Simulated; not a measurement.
System: hypothetical TlSe (I4/mcm, No. 140) with the sites of the real crystal swapped: Tl on 8h, Se on 4a and 4b. Method: rVV10 (plane waves, PAW).

Numerical settings: plane-wave cutoff 520 eV, 10×10×10 k mesh, Fermi–Dirac smearing 0.05 eV, scalar-relativistic PAW data made under PBE.

The cell is scaled about its equilibrium volume:

Shape and atoms are relaxed at each volume.

| V (Å³/atom) | P (GPa) | c (Å) | a (Å) |
|---|---|---|---|
| 29.126 | 0.39 | 6.063 | 8.767 |
| 29.732 | 0.29 | 5.957 | 8.937 |
| 30.339 | 0.00 | 5.904 | 9.068 |
| 30.946 | -0.34 | 5.878 | 9.178 |
| 31.553 | -0.66 | 5.856 | 9.285 |

Note: the gap of this hypothetical solid is closed in this run. Neither that nor the cell can be compared with measurements on real TlSe, a semiconductor with Se on 8h and Tl on 4a and 4b.
